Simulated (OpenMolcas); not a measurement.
# Si3H7 (SMILES [SiH3][SiH][SiH3]): UHF/ANO-R1 (sfX2C, RICD fitting)

We compute an energy scan of Si3H7. 

The calculation is run with OpenMolcas 26.06.

1 further run of the same task is left out (set aside as unsound or not needed).

### 1 The molecule

Si3H7 has 10 atoms, charge 0, and is taken as a doublet. SMILES: `[SiH3][SiH][SiH3]`. The coordinates come from a PBE0-D4/def2-TZVP relaxation.

Bond lengths: Si1–Si2 2.324 Å, Si2–Si3 2.324 Å, Si1–H4 1.487 Å, Si1–H5 1.487 Å, Si1–H6 1.490 Å, Si2–H7 1.491 Å, Si3–H8 1.487 Å, Si3–H9 1.490 Å, Si3–H10 1.487 Å. Some angles: Si1–Si2–Si3 117.3°, Si1–Si2–H7 113.2°, Si3–Si2–H7 113.2°, Si2–Si1–H4 108.6°, Si2–Si1–H5 110.1°, Si2–Si1–H6 112.2°, Si2–Si3–H8 108.6°, Si2–Si3–H9 112.2°, Si2–Si3–H10 110.1°, H4–Si1–H5 109.1°.

### 2 The energy along one coordinate at UHF/ANO-R1 (sfX2C, RICD fitting)

Contents of point1.xyz:

```xyz
10
R = 2.091
Si    -1.121868     0.756056    -1.160144
Si     0.719400    -0.131600    -0.719600
Si     1.000400    -1.003300     1.416100
H     -2.206868    -0.164044    -0.728044
H     -1.238668     0.990956    -2.623944
H     -1.300468     2.059056    -0.459844
H      1.885800     0.672200    -1.184600
H     -0.178100    -1.849500     1.741300
H      1.115000     0.064100     2.449300
H      2.228500    -1.840300     1.468800
```

Contents of calc.inp:

```
&GATEWAY
 Coord
 point1.xyz
 Basis
 ANO-R1
 Group
 NoSym
 RICD

&SEWARD

&SCF
 UHF
 Spin
 2
 PrOrbitals
 0
>>> ForEach K in (1, 2, 3, 4, 5, 6, 7, 8, 9)

&GATEWAY
 Coord
 $CurrDir/point$K.xyz
 Basis
 ANO-R1
 Group
 NoSym
 RICD

&SEWARD

&SCF
 UHF
 Spin
 2
 PrOrbitals
 0
 FileOrb
 $Project.UhfOrb
>>> EndDo
```

On the command line:

```
$ export MOLCAS_MEM=1860
$ pymolcas calc.inp > calc.log
```

The log of the run:

```text
--- Start Module: gateway ---
[...]
--- Stop Module: gateway /rc=_RC_ALL_IS_WELL_ ---
[...]
      Basis functions           89
[...]
       Convergence after  12 Iterations
[...]
::    Total SCF energy                               -872.6458452062
[...]
--- Start Module: seward ---
[...]
--- Stop Module: seward /rc=_RC_ALL_IS_WELL_ ---
[...]
--- Start Module: scf ---
[...]
       Convergence after   5 Iterations
[...]
::    Total SCF energy                               -872.5818676473
[...]
      Total spin, S                                     0.9194077435
[...]
      Total electronic charge=   49.000000
      Total            charge=   -0.000000
[...]
      Dipole Moment (debye):
      Origin of the operator (angstrom)=   -1.2772    0.5887   -0.4856
                   X=  6.9114E-02               Y= -1.1158E-01               Z= -7.8528E-02           Total=  1.5295E-01
      Quadrupole Moment (debye*angstrom):
[...]
--- Stop Module: scf /rc=_RC_ALL_IS_WELL_ ---
[...]
```

It took 1.7 min on 1 thread of Intel Xeon Platinum 8259CL at 2.50GHz (Skylake/Cascade Lake), shared host; peak memory 0.088 GiB.

The scan, from its lowest point:

| Si2–Si1 (Å) | energy (kJ/mol) |
| --- | --- |
| 2.091 | 56.0 |
| 2.324 | 0.0 |
| 2.556 | 14.0 |
| 2.905 | 87.1 |
| 3.370 | 180.7 |
| 3.951 | 214.5 |
| 4.648 | 222.3 |
| 5.577 | 223.8 |
| 6.972 | 224.0 |

### 3 Results

At UHF/ANO-R1 (sfX2C, RICD fitting):

| quantity | value |
| --- | --- |
| lowest energy of the scan | -872.66718 Eh |
